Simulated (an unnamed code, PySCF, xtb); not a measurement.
CH4 (SMILES C) and C2H6 (SMILES CC) are pulled apart as rigid monomers along the line of their centres of mass, from the B3LYP-D3(BJ)/def2-TZVP minimum. Starting geometry (charge 0, multiplicity 1):
```xyz
13

C     -0.0275     0.0229     0.1292
H     -0.9849    -0.4955     0.0926
H      0.2673     0.3115    -0.8789
H     -0.1193     0.9120     0.7509
H      0.7267    -0.6383     0.5538
C     -0.3961    -0.6555     3.9321
C      0.4305     0.6268     3.9060
H      0.2008    -1.5054     4.2697
H     -0.7832    -0.8972     2.9407
H     -1.2496    -0.5637     4.6070
H      0.8164     0.8711     4.8978
H     -0.1658     1.4763     3.5663
H      1.2848     0.5349     3.2326
```

Interaction energies with rigid monomers; basis-set methods are counterpoise corrected unless marked otherwise.

Rows in 3-21G, 6-31G* carry no dispersion term and start afresh at each structure (6-31G* with six Cartesian d functions). MP2/6-31G* freezes PySCF's default core.

The values were computed with the unnamed code (Gaussian basis) for Hartree–Fock, density functionals and correlated methods; PySCF for 3-21G rows, 6-31G* rows; xtb for the GFN methods. Values without a source in brackets are computed.

| C1···H9 (Å) | GFN1-xTB (meV) | HF/3-21G (no counterpoise) (meV) | HF/aug-cc-pVDZ (meV) | wB97X-V/def2-TZVPPD (meV) | MP2/6-31G* (meV) |
|---|---|---|---|---|---|
| 2.77 | -3.6 | 52.6 | 75.2 | -20.5 | 34.9 |
| 3.05 | ___ | 10.2 | 26.5 | -33.9 | 2.0 |
| 3.48 | -20.5 | -4.4 | 5.2 | -25.8 | -7.3 |
| 4.20 | -10.5 | -1.6 | 0.1 | -9.8 | -4.6 |
| 5.39 | -3.1 | -0.1 | ___ | -2.4 | -1.3 |

Q: Fill in the missing entries.

A: 
- 3.05, GFN1-xTB (meV): -21.7
- 5.39, HF/aug-cc-pVDZ (meV): -0.1

The unnamed code is a quantum-chemistry and plane-wave program.
